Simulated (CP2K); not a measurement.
# C2H3F2S− (SMILES FC(F)C[S-]) at GFN1-xTB

What is the energy change on altering one bond length of C2H3F2S− at GFN1-xTB? 

The results are computed with CP2K 2026.2.

2 further runs of the same task are left out: 2 set aside as unsound or not needed.

## Step 1: Starting point

The species is C2H3F2S− (8 atoms), meant as a singlet with charge -1. As SMILES, `FC(F)C[S-]`. The coordinates come from a GFN2-xTB relaxation. This is one conformer, not always the lowest.

Bond lengths: F1–C2 1.361 Å, C2–F3 1.386 Å, C2–C4 1.510 Å, C4–S5 1.804 Å, C2–H6 1.098 Å, C4–H7 1.097 Å, C4–H8 1.096 Å. Some angles: F1–C2–F3 103.5°, F1–C2–C4 113.2°, F3–C2–C4 112.5°, C2–C4–S5 109.5°, F1–C2–H6 107.9°, F3–C2–H6 107.0°, C4–C2–H6 112.1°, C2–C4–H7 107.8°, C2–C4–H8 109.6°, S5–C4–H7 109.7°.

## Step 2: A single-point energy at GFN1-xTB

Contents of calc.inp:

```
&force_eval
 method QUICKSTEP
 &dft
  charge -1
  multiplicity 1
  &qs
   method XTB
   eps_default 1.0E-10
   &xtb
    gfn_type TBLITE
    &tblite
     method GFN1
    &end tblite
    check_atomic_charges F
   &end xtb
  &end qs
  &poisson
   periodic NONE
   poisson_solver ANALYTIC
  &end poisson
  &scf
   scf_guess ATOMIC
   eps_scf 1.0E-07
   max_scf 150
   added_mos 8
   &diagonalization
    algorithm STANDARD
   &end diagonalization
   &mixing
    method DIRECT_P_MIXING
    alpha 0.4
   &end mixing
   &smear ON
    method FERMI_DIRAC
    electronic_temperature [K] 300
   &end smear
  &end scf
  &print
   &moments
    periodic F
    reference COM
    max_moment 1
   &end moments
   &mo ON
    energies T
    occupation_numbers T
    ndigits 6
    &each
     qs_scf 0
    &end each
    add_last NUMERIC
   &end mo
   &hirshfeld OFF
   &end hirshfeld
  &end print
 &end dft
 ! atoms, cell and kinds
 &subsys
  ! box in angstrom
  &cell
   abc [angstrom] 14.5 14.5 15.1
   periodic NONE
  &end cell
  &coord
   F     -0.437450    -0.166210     1.713680
   C      0.371450     0.009600     0.633550
   F      1.334850    -0.975700     0.786020
   C     -0.361020    -0.097050    -0.682350
   S     -0.927060     1.538900    -1.190980
   H      0.879610     0.976610     0.746110
   H      0.341330    -0.493790    -1.425820
   H     -1.201720    -0.792360    -0.580220
  &end coord
  &topology
   &center_coordinates
   &end center_coordinates
  &end topology
 &end subsys
&end force_eval

&global
 project_name calc
 run_type ENERGY
 print_level MEDIUM
&end global
```

Launch:

```console
$ OMP_NUM_THREADS=1 cp2k.psmp -i calc.inp -o calc.out
```

The log of the run:

```text
CP2K| version string:                                       CP2K version 2026.2
[...]
 GLOBAL| Method name                                                        CP2K
[...]
 GLOBAL| Run type                                                         ENERGY
[...]
                             - Atoms:                                          8
[...]
                             - Spherical basis functions:                     31
[...]
 Number of electrons:                                                         32
[...]
  *** SCF run converged in    12 steps ***
[...]
  Fermi energy:                                                 0.03890716613851
[...]
 TB_DIPOLE| Moment [Debye]          1.90321581      -2.10006673       2.16876888
 TB_DIPOLE| Derivative [a.u.]       0.00000000       0.00000000       0.00000000
[...]
 ENERGY| Total FORCE_EVAL ( QS ) energy [hartree]            -20.020197117327790
[...]
```

Wall time 0.95 s (1 thread of Intel Xeon 6975P-C (Granite Rapids), shared host); peak memory 0.19 GiB.

## Step 3: The distorted shape at the same level

Contents of gas.inp:

```
&FORCE_EVAL
  METHOD QUICKSTEP
  &DFT
    CHARGE -1
    # Quickstep
    &QS
      METHOD XTB
      EPS_DEFAULT 1.0E-10
      &XTB
        GFN_TYPE TBLITE
        &TBLITE
          METHOD GFN1
        &END TBLITE
        CHECK_ATOMIC_CHARGES F
      &END XTB
    &END QS
    # isolated system
    &POISSON
      PERIODIC NONE
      POISSON_SOLVER ANALYTIC
    &END POISSON
    &SCF
      SCF_GUESS ATOMIC
      EPS_SCF 1.0E-07
      MAX_SCF 150
      ADDED_MOS 8
      &DIAGONALIZATION
        ALGORITHM STANDARD
      &END DIAGONALIZATION
      &MIXING
        METHOD DIRECT_P_MIXING
        ALPHA 0.4
      &END MIXING
      &SMEAR ON
        METHOD FERMI_DIRAC
        ELECTRONIC_TEMPERATURE [K] 300
      &END SMEAR
    &END SCF
    &PRINT
      &MOMENTS
        PERIODIC F
        REFERENCE COM
        MAX_MOMENT 1
      &END MOMENTS
      &MO ON
        ENERGIES T
        OCCUPATION_NUMBERS T
        NDIGITS 6
        &EACH
          QS_SCF 0
        &END EACH
        ADD_LAST NUMERIC
      &END MO
      &HIRSHFELD OFF
      &END HIRSHFELD
    &END PRINT
  &END DFT
  # atoms, cell and kinds
  &SUBSYS
    # box in angstrom
    &CELL
      ABC 14.5 15.1 15.1
      PERIODIC NONE
    &END CELL
    &COORD
      F     -0.239330    -0.738808     1.891705
      C      0.569570    -0.562998     0.811575
      F      1.532970    -1.548298     0.964045
      C     -0.162900    -0.669648    -0.504325
      S     -0.927060     1.538900    -1.190980
      H      1.077730     0.404012     0.924135
      H      0.539450    -1.066388    -1.247795
      H     -1.003600    -1.364958    -0.402195
    &END COORD
    &TOPOLOGY
      &CENTER_COORDINATES
      &END CENTER_COORDINATES
    &END TOPOLOGY
  &END SUBSYS
&END FORCE_EVAL

&GLOBAL
  PROJECT gas
  RUN_TYPE ENERGY
  PRINT_LEVEL MEDIUM
&END GLOBAL
```

Launch:

```console
$ OMP_NUM_THREADS=1 cp2k.psmp -i gas.inp > gas.out 2>&1
```

The log of the run:

```text
CP2K| version string:                                       CP2K version 2026.2
[...]
 GLOBAL| Method name                                                        CP2K
[...]
 GLOBAL| Run type                                                         ENERGY
[...]
                             - Atoms:                                          8
[...]
                             - Spherical basis functions:                     31
[...]
 Number of electrons:                                                         32
[...]
  *** SCF run converged in    14 steps ***
[...]
  Fermi energy:                                                -0.10400035304713
[...]
 TB_DIPOLE| Moment [Debye]          1.85998552      -1.76374871       2.14097421
 TB_DIPOLE| Derivative [a.u.]       0.00000000       0.00000000       0.00000000
[...]
 ENERGY| Total FORCE_EVAL ( QS ) energy [hartree]            -19.957163655601182
[...]
```

Run time: 1 s. Hardware: 1 thread of Intel Xeon 6975P-C (Granite Rapids), shared host; peak memory 0.19 GiB.

## Step 4: What came out

At GFN1-xTB:

| quantity | value |
| --- | --- |
| first shape: total energy | -20.02020 Eh |
| first shape: HOMO energy | -2.97 eV |
| first shape: LUMO energy | 1.94 eV |
| first shape: HOMO–LUMO gap | 4.91 eV |
| distorted shape: total energy | -19.95716 Eh |
| distorted shape: HOMO energy | -3.55 eV |
| distorted shape: LUMO energy | -2.12 eV |
| distorted shape: HOMO–LUMO gap | 1.42 eV |
| energy change with the C4–S5 bond stretched from 1.804 to 2.436 Å | 1.715 eV |

**Reading.** With the C4–S5 bond stretched from 1.804 to 2.436 Å the energy rises by 1.72 eV (165 kJ/mol). The first shape isn't relaxed at this level, so the change isn't measured from a minimum.
